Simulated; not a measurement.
Species: C, net charge 0, triplet state.

Property: ionisation energy (to the doublet state of charge +1; each state is the SCF solution reached for its spin), in eV. Cores are frozen in the correlated levels unless marked. UHF or UKS for open shells. No spin-orbit coupling. No relativistic terms. Basis-set limits of correlation are two-point, X^-3; Hartree-Fock from the larger set.

CCSD(T)/CBS(aug-cc-pVTZ,aug-cc-pVQZ) gives 11.22 eV.

Problem. Another calculation gave 11.56 eV. Which level was it?
A) CAM-B3LYP/def2-TZVPD
B) SVWN5/def2-TZVPD
C) wB97M-V/def2-TZVPD

Solution. A, CAM-B3LYP/def2-TZVPD. The others give 11.30 (wB97M-V), 11.68 (SVWN5) eV.
